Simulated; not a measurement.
Consider the formal hydrolysis of a C–S bond: `SC1COC1` + H₂O → `OC1COC1` + H₂S.

Isolated molecules relaxed with PBE0-D4/def2-TZVP; ΔE leaves out vibrations. CCSD(T)/CBS is the MP2 limit (def2-TZVPP, def2-QZVPP) plus CCSD(T) − MP2 in def2-TZVPP, frozen cores. This one scheme is used for every species. Functionals use def2-TZVPP. B3LYP here is the variant with VWN-RPA as its local correlation; programs differ in this. One conformer a species, not always the lowest.

| level | ΔE (kJ/mol) | difference from CCSD(T)/CBS |
| --- | --- | --- |
| PBE-D4 | 26.9 | -5.2 |
| r2SCAN-D4 | 23.7 | -8.4 |
| PBE0-D4 | 26.9 | -5.2 |
| B3LYP-D4 | 23.8 | -8.3 |
| ωB97X-V | 21.4 | -10.7 |
| ωB97M-V | 23.8 | -8.3 |
| B2PLYP | 23.4 | -8.7 |
| PBE | 23.0 | -9.1 |
| r2SCAN | 22.8 | -9.3 |
| PBE0 | 23.5 | -8.6 |
| B3LYP | 17.4 | -14.7 |
| HF/def2-TZVPP | 11.3 | -20.8 |
| MP2/def2-TZVPP | 35.9 | 3.8 |
| SCS-MP2/def2-TZVPP | 29.7 | -2.4 |
| CCSD/def2-TZVPP | 23.5 | -8.6 |
| CCSD(T)/def2-TZVPP | 26.2 | -5.9 |
| HF/def2-QZVPP | 11.7 | -20.4 |
| MP2/def2-QZVPP | 39.4 | 7.3 |
| SCS-MP2/def2-QZVPP | 33.2 | 1.1 |
| HF/CBS(def2) | 11.8 | -20.3 |
| MP2/CBS(def2) | 41.8 | 9.7 |
| CCSD/CBS(def2) | 29.4 | -2.7 |
| CCSD(T)/CBS | 32.1 | 0 |

Largest T1 diagnostic among the species: 0.011.

The D4 term adds +6.4 kJ/mol with B3LYP and +3.4 kJ/mol with PBE0; it sums over pairs of atoms, weighted by their polarisabilities, and B3LYP, whose exchange is more repulsive, gets the larger term. In def2-TZVPP, CCSD(T) changes the Hartree–Fock value by +14.9 kJ/mol (the triples alone add +2.7 kJ/mol) and MP2 changes it by +24.6 kJ/mol.

CCSD(T)/CBS has its own doubt, a few kJ/mol and more with outer-core shells, so smaller differences from it don't rank the levels.

Wall times of runs on species here (3 to 11 atoms): B97M-V/def2-TZVPP single point (3 runs), 0.55 to 7 s each; PBE0-D4/def2-TZVPP single point (4 runs), 0.2 to 2.2 s each; r2SCAN-D4/def2-TZVPP single point (4 runs), 0.45 to 3.9 s each; PBE0-D4/def2-TZVP vibrational analysis (3 runs), 0.8 s to 1.9 min each; PBE0-D4/def2-TZVP relaxation (4 runs), 0.6 to 17 s each; CCSD(T)/def2-TZVPP single point (4 runs), 0.3 s to 1.8 min each. They ran on 2 to 4 threads of Arm Neoverse V2 or Intel Xeon Platinum 8581C (where recorded). Some hosts were shared, and the program was a development build.
